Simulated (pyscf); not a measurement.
**Insertion: GeH₂ [singlet] + HCl → Cl–GeH₃**

Gas phase, singlet surface, charge 0. Bonds broken: Cl4–H5. Bonds formed: Ge1–Cl4, Ge1–H5. Structures and frequencies: ωB97X-D3(BJ)/def2-SVP in PySCF. MP2 and CC: frozen core, UHF for open shells. ΔMP2 is the change of the MP2 total energy from the triple- to the quadruple-zeta basis.

Transition state (Å):

```xyz
5

Ge     0.9479     0.2518    -0.2405
H      1.2538     1.5431    -1.0436
H      0.6326     0.7694     1.1874
Cl    -1.4473    -0.0904    -1.0260
H     -0.1067    -0.8852    -0.9284
```

One imaginary mode, 1064i cm⁻¹; descent along it reached the two sides named, in the forms told below.

| bond | change | reactant side (Å) | saddle | product side |
|---|---|---|---|---|
| Cl4–H5 | breaks | 1.287 | 1.562 | 3.0 |
| Ge1–Cl4 | forms | 2.7 | 2.544 | 2.160 |
| Ge1–H5 | forms | 3.2 | 1.697 | 1.531 |

Electronic energies relative to the separated reactants (kcal/mol):

```json
[
 {"level": "ωB97X-D3(BJ)/def2-TZVP", "barrier": "1.8", "reaction energy": "-61.7", "reverse barrier": "63.5"},
 {"level": "PBE/def2-TZVP", "barrier": "-6.2", "reaction energy": "-55.6", "reverse barrier": "49.3"},
 {"level": "r²SCAN/def2-TZVP", "barrier": "-6.2", "reaction energy": "-61.0", "reverse barrier": "54.8"},
 {"level": "B3LYP-D3(BJ)/def2-TZVP", "barrier": "0.2", "reaction energy": "-54.7", "reverse barrier": "54.9"},
 {"level": "PBE0-D3(BJ)/def2-TZVP", "barrier": "-2.9", "reaction energy": "-59.5", "reverse barrier": "56.6"},
 {"level": "M06-2X/def2-TZVP", "barrier": "2.2", "reaction energy": "-58.8", "reverse barrier": "61.0"},
 {"level": "ωB97M-D3(BJ)/def2-TZVP", "barrier": "4.8", "reaction energy": "-54.7", "reverse barrier": "59.5"},
 {"level": "HF/def2-TZVP", "barrier": "20.1", "reaction energy": "-55.4", "reverse barrier": "75.6"},
 {"level": "MP2/def2-QZVPP", "barrier": "-0.4", "reaction energy": "-61.3", "reverse barrier": "60.9"},
 {"level": "CCSD/def2-TZVPP", "barrier": "7.3", "reaction energy": "-56.7", "reverse barrier": "64.0"},
 {"level": "CCSD(T)/def2-TZVPP", "barrier": "3.7", "reaction energy": "-57.5", "reverse barrier": "61.2"},
 {"level": "CCSD(T)/def2-TZVPP + ΔMP2(QZVPP)", "barrier": "2.9", "reaction energy": "-57.0", "reverse barrier": "59.9"}
]
```

With CCSD(T)/def2-TZVPP + ΔMP2(QZVPP) energies and thermal terms (ideal gas, 1 atm, RRHO with modes under 100 cm⁻¹ raised to 100, one conformer, R ln 2 for chiral ones without a mode under 150 cm⁻¹), in kcal/mol:

```
T (K)  ΔH‡   ΔG‡     ΔH     ΔG
-----  ---  ----  -----  -----
298    2.6  11.8  -54.3  -44.1
600    2.5  21.2  -54.4  -33.6
900    2.7  30.5  -53.9  -23.2
1200   3.1  39.7  -53.2  -13.1
```

On the reactant side the descent ends in a bound adduct, 9.1 kcal/mol under the separated species and 10.9 kcal/mol under the saddle at ωB97X-D3(BJ)/def2-TZVP. At PBE, r²SCAN, PBE0-D3(BJ), MP2 the saddle lies under the separated reactants, which points to a path from their complex (located at ωB97X-D3(BJ) alone). The same reactants have a lower exit, to Cl–GeH: [singlet] + H₂ (barrier -1.1 kcal/mol at ωB97M-D3(BJ)/def2-TZVP, against +4.8 kcal/mol here). This is the saddle that the search found; another between the same sides may lie lower. The CCSD(T) − MP2 part came from the unnamed code, without density fitting, on the same reference. The frozen core leaves the outer d or s,p core shells of the metals and heavy elements correlated in the MP2 and CC values, and def2-TZVPP describes them poorly, which can shift differences by a few kcal/mol. Elements up to Kr have no core potential and no relativistic terms here.
